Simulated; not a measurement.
Pulling on the Li1–H2 bond in LiH (multiplicity 1 held). Energies count from the point at 1.591 Å.


R- and RO- levels are restricted; in cc, def2 and unpolarised 6-31G sets they are followed outwards from rest. Unrestricted levels (U-) break spin symmetry where that is lower. Levels need not reach the same state.

Frozen-core correlation.

Run with Gaussian orbitals. Each number belongs to the level named beside it.

Task: One of these levels gives 1.472 eV for the energy at R = 6.363 Å. Which?
A. U-PBE/cc-pVTZ
B. R-B3LYP/cc-pVTZ
C. U-HF/cc-pVTZ
D. R-SCS-MP2/cc-pVTZ

Result: C, U-HF/cc-pVTZ. The others give 2.311 (U-PBE/cc-pVTZ), 3.511 (R-B3LYP/cc-pVTZ), 3.214 (R-SCS-MP2/cc-pVTZ)

Doubts at one or more of the structures used: a spin-contaminated determinant (U-HF/cc-pVTZ, U-PBE/cc-pVTZ); a restricted determinant that unrestricted orbitals would lower (R-B3LYP/cc-pVTZ, R-SCS-MP2/cc-pVTZ).
